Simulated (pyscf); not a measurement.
F–GaH₂ -> F–Ga [singlet] + H₂, a 1,1-elimination (singlet surface; Ga–H, Ga–H broken, H–H formed). Structures and frequencies: ωB97X-D3(BJ)/def2-SVP in PySCF. Energies in kJ/mol from the reactant's lowest minimum found.

Small-basis levels: PySCF, no dispersion term, spherical d functions. GFN2-xTB: tblite. 

```csv
level,barrier,reaction energy
MP2/6-31G*+LANL2DZ,?,-20.9
PBE/6-31G*+LANL2DZ,303.8,-0.3
M06-2X/6-31G*+LANL2DZ,346.9,+6.8
B3LYP/6-311+G**+LANL2DZ,?,+2.9
PBE/def2-SVP,287.3,-4.5
B3LYP/def2-SVP,312.1,-12.0
GFN2-xTB,264.8,-64.9
ωB97M-D3(BJ)/def2-TZVP,?,-9.0
```

Question: Complete the blanks.

Answer: 
- MP2/6-31G*+LANL2DZ, barrier: 367.7
- B3LYP/6-311+G**+LANL2DZ, barrier: 332.4
- ωB97M-D3(BJ)/def2-TZVP, barrier: 329.8

Against the last row the barrier runs from -65.0 (GFN2-xTB) to +37.8 kJ/mol (MP2/6-31G*+LANL2DZ). ωB97M-D3(BJ)/def2-TZVP has limits of its own. The same reactants have a lower exit, to GaH [singlet] + HF (barrier +247.3 kJ/mol at ωB97M-D3(BJ)/def2-TZVP, against +329.8 kJ/mol here). One saddle was located; it need not be the lowest between these sides. A restricted solution here is unstable towards spin polarisation, so biradical character is likely and single-reference numbers are less safe. In the def2 sets elements up to Kr have no core potential.
